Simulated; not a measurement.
in.yaml

```yaml
crystal:
  periodic: [false, false, false]
  atoms:
    - {symbol: Si, position_ang: [0.000000, -0.062718, 1.277123]}
    - {symbol: Al, position_ang: [0.000000, 0.017648, -1.368178]}
    - {symbol: H, position_ang: [0.000000, 1.275195, 1.038650]}
basis:
  gaussian: {orbitals: "6-31G*", fitting: {mean_field: def2-universal-jkfit}}
correlation: {method: sc_nevpt2, electrons: outside_noble_gas, active_space: {window: {electrons: 8, orbitals: 7}}}
accuracy: high
```

```sh
$ dft run in.yaml --threads 1 --pin off --events-out ev --progress --plain --max-ram 2393MiB
```

Task: Roughly how long does this take on 1 thread of Arm Neoverse V1, shared host, and how much host memory?

Result: 10 s wall and 0.1 GiB.

```
274 factors; integrals over basis functions are off by at most 5.9e-2 eV
mean field evaluation 1: about -14454.3329 eV, gradient 1.3e1 eV
mean field evaluation 2: about -14455.2340 eV, gradient 9.5e0 eV
mean field evaluation 4: about -14455.7437 eV, gradient 3.6e-1 eV
mean field evaluation 8: about -14455.8614 eV, gradient 8.6e-1 eV
mean field evaluation 16: about -14433.1545 eV, gradient 3.0e1 eV
mean field evaluation 32: about -14455.7473 eV, gradient 1.3e-5 eV
mean field evaluation 64: about -14456.8895 eV, gradient 3.8e-1 eV
mean field -14456.89117950 eV, -531.2809516138 hartree, gradient 2.1e-8 eV, S^2 0.000000; 8 other end points of the search recorded, 0 dependent functions left out; unrestricted orbitals would lower it
reference -14456.89117950 eV, -531.2809516138 hartree; 14, 14 occupied and 26, 26 virtual orbitals, 274 factors
state -14458.14377521 eV, -531.3269836572 hartree
state -14458.14377521 eV, -531.3269836572 hartree; corrected -14459.82605542 eV, -531.3888063144 hartree
state -14458.11402100 eV, -531.3258902102 hartree
state -14458.11402100 eV, -531.3258902102 hartree; corrected -14459.88353416 eV, -531.3909186193 hartree
state -14458.11402100 eV, -531.3258902102 hartree; corrected -14459.88353416 eV, -531.3909186193 hartree
state -14458.13954760 eV, -531.3268282954 hartree
state -14458.13954760 eV, -531.3268282954 hartree; corrected -14459.78178133 eV, -531.3871792719 hartree
state -14458.11402100 eV, -531.3258902102 hartree; corrected -14459.88353416 eV, -531.3909186193 hartree
WARN: the results are in doubt because another end's mean lies 0.030 eV lower, and its corrected mean 0.057 eV higher
Total energy: -14459.88353416 eV, -531.3909186193 hartree
In doubt: another end's mean lies 0.030 eV lower, and its corrected mean 0.057 eV higher
```

Natural occupations: 1.9997 1.9777 1.9242 1.9123 0.0837 0.0684 0.0340.
